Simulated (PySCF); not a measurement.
# Si₂H₆S: electronic excitations at several levels of theory

How much do the electronic excitations of Si₂H₆S (`[SiH3]S[SiH3]`) depend on the level of theory, and what does each level cost?

The runs use PySCF 2.14.0, with density-fitted response routines of our own; the level of theory stands in each step. All values are computed, except where a source is named. Atoms count from 0, in the outputs and in this text.

### 1 The starting structure

9 atoms, charge 0, multiplicity 1; geometry from: PBE0-D3(BJ)/def2-SVP.

Bonds of the start (Å): Si0–S1 2.15, S1–Si2 2.15, Si0–H3 1.49, Si0–H4 1.49, Si0–H5 1.49, Si2–H6 1.49, Si2–H7 1.49, Si2–H8 1.49.

### 2 Ultraviolet spectrum: wB97X-D/def2-SVPD

What the job is given:

```
{"job": {"kind": "uv", "xc": "wB97X-D", "basis": "def2-SVPD", "ip": true}, "charge": 0, "multiplicity": 1}
Si     1.371337     0.570458     0.298967
S     -0.093599     0.615889    -1.273434
Si    -1.658300    -0.527344    -0.341609
H      1.796609    -0.829622     0.598232
H      2.530475     1.362049    -0.199269
H      0.830419     1.182318     1.549661
H     -1.218070    -1.930900    -0.082847
H     -2.798127    -0.518598    -1.300267
H     -2.070833     0.090491     0.954363
```

With the program's defaults for keys left out, this is: TDDFT wB97X-D/def2-SVPD, vertical, gas phase, core orbitals frozen in the response.

The run is started by

```bash
$ OMP_NUM_THREADS=1 python probes_run.py task.json out
```

The driver reads the jobs from task.json and runs them one after another.

Output:

```text
coarse grid: 8592 points
cycle   1  E = -980.3711701428  dE = -2.047e-01  |g| = 2.650e-01  |ddm| = 3.005e+00
cycle   2  E = -980.3859920456  dE = -1.482e-02  |g| = 1.869e-01  |ddm| = 7.774e-01
cycle   3  E = -980.3969846251  dE = -1.099e-02  |g| = 2.077e-02  |ddm| = 3.233e-01
cycle   4  E = -980.3971718338  dE = -1.872e-04  |g| = 6.475e-03  |ddm| = 9.323e-02
cycle   5  E = -980.3971883293  dE = -1.650e-05  |g| = 1.290e-03  |ddm| = 2.185e-02
cycle   6  E = -980.3971891435  dE = -8.142e-07  |g| = 3.045e-04  |ddm| = 4.870e-03
final grid: 67832 points
cycle   7  E = -980.5102790523  dE = -3.676e-05  |g| = 3.885e-03  |ddm| = 6.446e-02
cycle   8  E = -980.5102814483  dE = -2.396e-06  |g| = 2.331e-03  |ddm| = 1.110e-02
cycle   9  E = -980.5102829490  dE = -1.501e-06  |g| = 2.714e-04  |ddm| = 4.361e-03
cycle  10  E = -980.5102829838  dE = -3.480e-08  |g| = 1.022e-04  |ddm| = 8.378e-04
cycle  11  E = -980.5102829885  dE = -4.745e-09  |g| = 2.325e-05  |ddm| = 2.472e-04
cycle  12  E = -980.5102829889  dE = -3.536e-10  |g| = 3.721e-06  |ddm| = 6.559e-05
converged SCF energy = -980.5102829889

Static polarisability (au): isotropic 77.369, principal 65.891 73.327 92.889

Singlet excitations
state   eV       nm        f      main configurations
  1   6.0636    204.5   0.02021   H->L 0.97
  2   6.4401    192.5   0.00001   H->L+1 0.85, H->L+9 0.10
  3   6.5252    190.0   0.00005   H->L+2 0.73, H->L+3 0.23
  4   7.3279    169.2   0.03173   H->L+4 0.80
  5   7.3762    168.1   0.00489   H->L+3 0.66, H->L+2 0.18
  6   7.5905    163.3   0.07399   H-1->L 0.90
  7   8.0192    154.6   0.00001   H->L+6 0.71, H-3->L 0.12, H->L+5 0.11
  8   8.0724    153.6   0.00024   H-2->L 0.62, H-1->L+1 0.23
  9   8.1342    152.4   0.00890   H-1->L+2 0.71, H-1->L+3 0.20
 10   8.1579    152.0   0.00037   H->L+5 0.74, H->L+6 0.11

Triplet excitations (Tamm-Dancoff, eV): 5.7051 6.1464 6.4076 6.9049
Vertical ionisation energy (delta-SCF) = 9.6350 eV
```

It took 12 s on 1 thread of Arm Neoverse V2, shared host; peak memory 0.57 GiB.

Frontier orbitals and where they lie:

```tsv
orbital	eV	atoms
HOMO−3	-11.86	Si0 22 %, Si2 22 %, H6 13 %
HOMO−2	-11.37	S1 22 %, Si0 21 %, Si2 20 %
HOMO−1	-10.76	S1 58 %, Si2 12 %, Si0 12 %
HOMO	-9.32	S1 69 %, Si0 10 %, Si2 10 %
LUMO	1.28	S1 27 %, Si2 20 %, Si0 20 %
LUMO+1	1.75	S1 32 %, Si2 20 %, Si0 20 %
LUMO+2	1.84	Si0 27 %, Si2 27 %, H4 11 %
```

With each of the 10 states as a Gaussian band of 0.4 eV half-width at 1/e, the curve within the window shown has maxima at 205 nm (ε 820), 165 nm (ε 4,100) L/(mol cm). Beyond the last state computed it falls off for lack of states. The curve at chosen wavelengths:

```csv
nm,ε (L/mol/cm)
147,227
150,480
153,916
157,2000
160,3080
163,3923
166,4111
169,3599
173,2352
176,1451
179,793
182,401
185,222
189,208
192,307
195,459
198,622
201,752
205,819
208,777
211,674
214,538
217,399
221,240
224,153
227,92
```

Ground-state properties from the same run:

```tsv
property	computed
dipole moment (D)	1.08
polarisability (Å³)	11.46
HOMO–LUMO gap (eV)	10.59
−ε(HOMO) (eV)	9.32
```

### 3 TDDFT and polarisability: LC-wPBE/def2-SVPD

The job, as its differences from that of step 2:

```diff
@@ -1,2 +1,2 @@
-{"job": {"kind": "uv", "xc": "wB97X-D", "basis": "def2-SVPD", "ip": true}, "charge": 0, "multiplicity": 1}
+{"job": {"kind": "uv", "xc": "LC-wPBE", "basis": "def2-SVPD", "ip": true}, "charge": 0, "multiplicity": 1}
 Si     1.371337     0.570458     0.298967
```

With the program's defaults for keys left out, this is: TDDFT LC-wPBE/def2-SVPD, vertical, gas phase, core orbitals frozen in the response.

Output:

```text
coarse grid: 8592 points
cycle   1  E = -980.0419587003  dE = -2.223e-01  |g| = 2.905e-01  |ddm| = 3.029e+00
cycle   2  E = -980.0676706056  dE = -2.571e-02  |g| = 1.569e-01  |ddm| = 6.893e-01
cycle   3  E = -980.0755936785  dE = -7.923e-03  |g| = 2.535e-02  |ddm| = 2.987e-01
cycle   4  E = -980.0759041517  dE = -3.105e-04  |g| = 6.353e-03  |ddm| = 1.100e-01
cycle   5  E = -980.0759244072  dE = -2.026e-05  |g| = 1.364e-03  |ddm| = 2.600e-02
cycle   6  E = -980.0759242339  dE =  1.733e-07  |g| = 3.570e-04  |ddm| = 5.913e-03
final grid: 67832 points
cycle   7  E = -980.2192917800  dE = -1.876e-05  |g| = 2.804e-03  |ddm| = 4.022e-02
cycle   8  E = -980.2192933413  dE = -1.561e-06  |g| = 1.428e-03  |ddm| = 7.371e-03
cycle   9  E = -980.2192938821  dE = -5.409e-07  |g| = 1.801e-04  |ddm| = 2.523e-03
cycle  10  E = -980.2192938996  dE = -1.751e-08  |g| = 5.409e-05  |ddm| = 6.355e-04
cycle  11  E = -980.2192939015  dE = -1.911e-09  |g| = 1.242e-05  |ddm| = 1.671e-04
cycle  12  E = -980.2192939016  dE = -8.959e-11  |g| = 2.485e-06  |ddm| = 3.179e-05
converged SCF energy = -980.2192939016

Static polarisability (au): isotropic 75.804, principal 64.681 71.910 90.821

Singlet excitations
state   eV       nm        f      main configurations
  1   6.4872    191.1   0.02269   H->L 0.92
  2   6.6871    185.4   0.00001   H->L+1 0.69, H->L+9 0.21
  3   6.9077    179.5   0.00002   H->L+3 0.81, H->L+2 0.10
  4   7.7201    160.6   0.03163   H->L+4 0.81
  5   7.8924    157.1   0.00156   H->L+2 0.68, H->L+3 0.14, H->L+10 0.09
  6   7.9835    155.3   0.08495   H-1->L 0.85
  7   8.4098    147.4   0.00009   H-2->L 0.51, H-1->L+1 0.21
  8   8.4849    146.1   0.00000   H->L+7 0.56, H-3->L 0.27
  9   8.5413    145.2   0.01076   H-1->L+3 0.73, H-1->L+2 0.12
 10   8.6881    142.7   0.00393   H->L+5 0.81

Triplet excitations (Tamm-Dancoff, eV): 6.0018 6.2770 6.6938 7.0570
Vertical ionisation energy (delta-SCF) = 9.7106 eV
```

Wall time 16 s (1 thread of Arm Neoverse V2, shared host); peak memory 0.54 GiB.

This run: HOMO -10.15 eV, LUMO 1.62 eV; lowest singlet 6.49 eV.

### 4 Excited states and response: PBE0/6-31G*

The job, as its differences from that of step 3:

```diff
@@ -1,2 +1,2 @@
-{"job": {"kind": "uv", "xc": "LC-wPBE", "basis": "def2-SVPD", "ip": true}, "charge": 0, "multiplicity": 1}
+{"job": {"kind": "uv", "xc": "PBE0", "basis": "6-31G*"}, "charge": 0, "multiplicity": 1}
 Si     1.371337     0.570458     0.298967
```

Method: TDDFT PBE0/6-31G*, vertical, gas phase, core orbitals frozen in the response.

Output:

```text
coarse grid: 8592 points
cycle   1  E = -980.3993885663  dE = -1.291e-01  |g| = 2.209e-01  |ddm| = 2.490e+00
cycle   2  E = -980.3952923753  dE =  4.096e-03  |g| = 2.441e-01  |ddm| = 6.911e-01
cycle   3  E = -980.4168158694  dE = -2.152e-02  |g| = 1.588e-02  |ddm| = 3.946e-01
cycle   4  E = -980.4169111060  dE = -9.524e-05  |g| = 5.817e-03  |ddm| = 3.492e-02
cycle   5  E = -980.4169237169  dE = -1.261e-05  |g| = 8.140e-04  |ddm| = 9.396e-03
cycle   6  E = -980.4169239584  dE = -2.415e-07  |g| = 1.339e-04  |ddm| = 1.438e-03
final grid: 67832 points
cycle   7  E = -980.3666909832  dE = -3.201e-06  |g| = 3.417e-03  |ddm| = 1.514e-02
cycle   8  E = -980.3666897615  dE =  1.222e-06  |g| = 3.841e-03  |ddm| = 1.115e-02
cycle   9  E = -980.3666950520  dE = -5.290e-06  |g| = 1.676e-04  |ddm| = 6.059e-03
cycle  10  E = -980.3666950627  dE = -1.074e-08  |g| = 3.083e-05  |ddm| = 2.897e-04
cycle  11  E = -980.3666950630  dE = -3.404e-10  |g| = 4.647e-06  |ddm| = 4.486e-05
converged SCF energy = -980.3666950630

Static polarisability (au): isotropic 61.272, principal 48.848 58.370 76.599

Singlet excitations
state   eV       nm        f      main configurations
  1   5.8202    213.0   0.01353   H->L 0.99
  2   6.4624    191.9   0.00001   H->L+1 0.99
  3   6.6996    185.1   0.00056   H->L+2 1.00
  4   7.4020    167.5   0.02137   H->L+3 0.90, H-1->L+1 0.09
  5   7.4238    167.0   0.07477   H-1->L 0.95
  6   7.9428    156.1   0.01256   H-2->L 0.82, H-1->L+1 0.15
  7   8.2422    150.4   0.00228   H-1->L+2 0.93
  8   8.3384    148.7   0.00037   H-3->L 0.62, H->L+4 0.33
  9   8.4921    146.0   0.26711   H-1->L+1 0.65, H-2->L 0.15
 10   8.5066    145.8   0.00724   H->L+4 0.59, H-3->L 0.34

Triplet excitations (Tamm-Dancoff, eV): 5.4195 6.0680 6.5530 6.7870
```

Run time: 2.7 s. Hardware: 1 thread of Arm Neoverse V2, shared host; peak memory 0.37 GiB.

Key values: HOMO -7.42 eV, LUMO -0.23 eV; lowest singlet 5.82 eV.

### 5 Excited states and response: PBE0/def2-SVP

The job, as its differences from that of step 4:

```diff
@@ -1,2 +1,2 @@
-{"job": {"kind": "uv", "xc": "PBE0", "basis": "6-31G*"}, "charge": 0, "multiplicity": 1}
+{"job": {"kind": "uv", "xc": "PBE0", "basis": "def2-SVP"}, "charge": 0, "multiplicity": 1}
 Si     1.371337     0.570458     0.298967
```

Method: TDDFT PBE0/def2-SVP, vertical, gas phase, core orbitals frozen in the response.

Output:

```text
coarse grid: 8592 points
cycle   1  E = -979.9958158754  dE = -1.517e-01  |g| = 2.202e-01  |ddm| = 2.656e+00
cycle   2  E = -979.9930462657  dE =  2.770e-03  |g| = 2.329e-01  |ddm| = 6.512e-01
cycle   3  E = -980.0113043879  dE = -1.826e-02  |g| = 2.062e-02  |ddm| = 3.751e-01
cycle   4  E = -980.0114619694  dE = -1.576e-04  |g| = 4.806e-03  |ddm| = 4.008e-02
cycle   5  E = -980.0114707726  dE = -8.803e-06  |g| = 8.654e-04  |ddm| = 9.548e-03
final grid: 67832 points
cycle   6  E = -980.1180097940  dE = -4.546e-06  |g| = 3.377e-03  |ddm| = 1.734e-02
cycle   7  E = -980.1180085769  dE =  1.217e-06  |g| = 3.772e-03  |ddm| = 1.067e-02
cycle   8  E = -980.1180132764  dE = -4.699e-06  |g| = 1.579e-04  |ddm| = 5.846e-03
cycle   9  E = -980.1180132870  dE = -1.058e-08  |g| = 2.320e-05  |ddm| = 2.632e-04
cycle  10  E = -980.1180132872  dE = -1.919e-10  |g| = 7.725e-06  |ddm| = 4.083e-05
converged SCF energy = -980.1180132872

Static polarisability (au): isotropic 65.380, principal 53.765 60.725 81.649

Singlet excitations
state   eV       nm        f      main configurations
  1   6.0516    204.9   0.00564   H->L 0.99
  2   6.4166    193.2   0.00226   H->L+1 1.00
  3   6.7179    184.6   0.00003   H->L+2 0.99
  4   7.3462    168.8   0.04090   H->L+3 0.93
  5   7.6517    162.0   0.02912   H-1->L 0.91
  6   7.9940    155.1   0.00149   H-1->L+1 0.92
  7   8.1197    152.7   0.00968   H-2->L 0.80, H-1->L+2 0.16
  8   8.3202    149.0   0.03366   H->L+4 0.98
  9   8.3354    148.7   0.00049   H->L+6 0.58, H->L+5 0.18, H-3->L 0.16
 10   8.5188    145.5   0.02448   H->L+5 0.58, H->L+6 0.14, H-2->L+2 0.13

Triplet excitations (Tamm-Dancoff, eV): 5.6173 6.2488 6.2870 6.8367
```

Run time: 3.4 s. Hardware: 1 thread of Arm Neoverse V2, shared host; peak memory 0.42 GiB.

In short: HOMO -7.45 eV, LUMO 0.03 eV; lowest singlet 6.05 eV.

### 6 Excited states and response: PBE0/def2-TZVP

The job, as its differences from that of step 5:

```diff
@@ -1,2 +1,2 @@
-{"job": {"kind": "uv", "xc": "PBE0", "basis": "def2-SVP"}, "charge": 0, "multiplicity": 1}
+{"job": {"kind": "uv", "xc": "PBE0", "basis": "def2-TZVP"}, "charge": 0, "multiplicity": 1}
 Si     1.371337     0.570458     0.298967
```

Method: TDDFT PBE0/def2-TZVP, vertical, gas phase, core orbitals frozen in the response.

Output:

```text
coarse grid: 8592 points
cycle   1  E = -980.4480193500  dE = -1.524e-01  |g| = 2.414e-01  |ddm| = 2.129e+00
cycle   2  E = -980.4447330938  dE =  3.286e-03  |g| = 2.516e-01  |ddm| = 4.354e-01
cycle   3  E = -980.4621813338  dE = -1.745e-02  |g| = 3.875e-02  |ddm| = 2.527e-01
cycle   4  E = -980.4625289652  dE = -3.476e-04  |g| = 6.297e-03  |ddm| = 3.152e-02
cycle   5  E = -980.4625377211  dE = -8.756e-06  |g| = 1.989e-03  |ddm| = 6.097e-03
final grid: 67832 points
cycle   6  E = -980.4632386608  dE = -1.170e-05  |g| = 4.723e-03  |ddm| = 1.513e-02
cycle   7  E = -980.4632385562  dE =  1.046e-07  |g| = 4.124e-03  |ddm| = 6.859e-03
cycle   8  E = -980.4632423508  dE = -3.795e-06  |g| = 4.351e-04  |ddm| = 3.914e-03
cycle   9  E = -980.4632424150  dE = -6.420e-08  |g| = 1.144e-04  |ddm| = 4.941e-04
cycle  10  E = -980.4632424190  dE = -3.982e-09  |g| = 1.819e-05  |ddm| = 9.588e-05
cycle  11  E = -980.4632424191  dE = -1.014e-10  |g| = 1.914e-06  |ddm| = 1.654e-05
converged SCF energy = -980.4632424191

Static polarisability (au): isotropic 73.423, principal 60.684 69.379 90.206

Singlet excitations
state   eV       nm        f      main configurations
  1   5.8879    210.6   0.01548   H->L 0.99
  2   6.2468    198.5   0.00019   H->L+1 0.99
  3   6.3059    196.6   0.00001   H->L+2 0.98
  4   7.0303    176.4   0.03012   H->L+3 0.91
  5   7.3922    167.7   0.04610   H-1->L 0.93
  6   7.6656    161.7   0.02331   H->L+4 0.99
  7   7.7963    159.0   0.00273   H-1->L+1 0.91
  8   7.8244    158.5   0.00349   H-2->L 0.72, H-1->L+2 0.22
  9   7.8638    157.7   0.00012   H->L+5 0.90
 10   8.1005    153.1   0.01362   H->L+6 0.80, H-2->L+2 0.09

Triplet excitations (Tamm-Dancoff, eV): 5.4953 5.9057 6.0589 6.4477
```

It took 7.3 s on 1 thread of Arm Neoverse V2, shared host; peak memory 0.64 GiB.

This run: HOMO -7.52 eV, LUMO -0.25 eV; lowest singlet 5.89 eV.

(Continued in part 2 of 2.)
